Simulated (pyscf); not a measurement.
`[OH][InH][OH]` + `[CH4]` -> `[CH3][In]([OH])[OH]` + `[H][H]`, a four-centre exchange (singlet surface; H–In, C–H broken, C–In, H–H formed). Structures and frequencies: ωB97X-D3(BJ)/def2-SVP in PySCF. Energies in kcal/mol from the separated reactants.

Small-basis levels: PySCF, no dispersion term, spherical d functions. AM1 to PM7: differences of heats of formation from MOPAC. Cost: rough CPU time at the saddle relative to B3LYP/6-31G*+LANL2DZ, from one job on a shared machine.

```csv
level,barrier,reaction energy,cost
BP86/6-31G*+LANL2DZ,53.8,+7.4,1
PBE/6-31G*+LANL2DZ,52.3,+7.2,1
B3LYP/LANL2DZ,60.0,+7.6,0.8
PBE/def2-SVP,53.4,+10.5,2
AM1,62.9,+8.1,–
PM6,48.1,-37.5,–
PM7,47.8,-22.8,–
ωB97M-D3(BJ)/def2-TZVP,60.6,+10.7,–
```

Against the last row the barrier runs from -12.8 (PM7) to +2.3 kcal/mol (AM1). ωB97M-D3(BJ)/def2-TZVP has limits of its own. On the reactant side the descent ends in a complex (not fully relaxed), 4.1 kcal/mol under the separated species and 62.5 kcal/mol under the saddle at ωB97X-D3(BJ)/def2-TZVP. At the saddle there is also a short H–In contact that neither side keeps. At ωB97X-D3(BJ) the barrier from the zero used here is 58.3 kcal/mol. This is the saddle that the search found; another between the same sides may lie lower. Indium carries the LANL2DZ core potential in the rows that name LANL2DZ and the def2 one at the def2 levels, without spin-orbit coupling.
